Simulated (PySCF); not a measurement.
Isomers of C5H6O, mass 82.042 u with the commonest isotopes. Method used: PBE0-D3(BJ)/def2-SVP geometry optimisation, gas phase in PySCF 2.14.0. One conformer each, none proved a minimum here; rigid rotors.

Question: Order these by dipole moment, largest first.
A. `[CH2:1]=[C:2]1[CH:3]=[C:4]1[O:5][CH3:6]` with C3–C4–O5–C6 -179°
B. `C1C=C(C1=O)C`
C. 4H-pyran (`C1=COC=CC1`)
D. `[CH2:1]=[CH:2][C:3](=[CH2:4])[CH:5]=[O:6]` with C1–C2–C3–C4 180°, C2–C3–C5–O6 -179°
E. `Cc1ccco1`

Answer: B (3.07 D), D (2.54 D), A (2.03 D), C (0.79 D), E (0.53 D).

Question: Order these by out-of-plane moment Σ m c² = (Ia + Ib − Ic)/2, smallest first.
A. `CC1=CCC1=O`
B. `[CH2:1]=[CH:2][C:3](=[CH2:4])[CH:5]=[O:6]` with C1–C2–C3–C4 180°, C2–C3–C5–O6 -179°
C. 4H-pyran (`C1=COC=CC1`)

Answer: B (0.01 u·Å²), C (1.55 u·Å²), A (3.20 u·Å²).

Question: Order these by rotational constant A, smallest first.
A. 4H-pyran, `C1=CCC=CO1`
B. `CC1=CCC1=O`
C. `[CH2:1]=[CH:2][C:3](=[CH2:4])[CH:5]=[O:6]` with C1–C2–C3–C4 180°, C2–C3–C5–O6 -179°
D. `[CH2:1]=[C:2]1[CH:3]=[C:4]1[O:5][CH3:6]` with C3–C4–O5–C6 -179°
E. `Cc1ccco1`

Answer: B (5432 MHz), A (5767 MHz), C (6493 MHz), D (7007 MHz), E (8850 MHz).

```tsv
SMILES	point group	Ia (u·Å²)	Ib (u·Å²)	Ic (u·Å²)	κ	μa (D)	μb (D)	μc (D)
C1=COC=CC1	C2v	87.64	97.89	182.43	0.60	0.79	0.00	0.00
CC1=CCC1=O	Cs	93.03	130.62	217.26	-0.01	1.87	2.44	0.01
C=C1C=C1OC	near Cs	72.12	178.98	247.84	-0.68	2.02	0.19	0.03
Cc1ccco1	Cs	57.11	141.79	195.72	-0.69	0.33	0.41	0.00
C=CC(=C)C=O	near Cs	77.83	185.91	263.73	-0.65	2.41	0.81	0.04
```

Run times: 5 timed runs behind this (PBE0-D3(BJ)/def2-SVP geometry optimisation; inputs of 12 atoms) needed 20 to 46 s of wall time each (median 28 s), on one thread of Arm Neoverse V1 (where recorded). Some hosts were shared, so the times are rough.
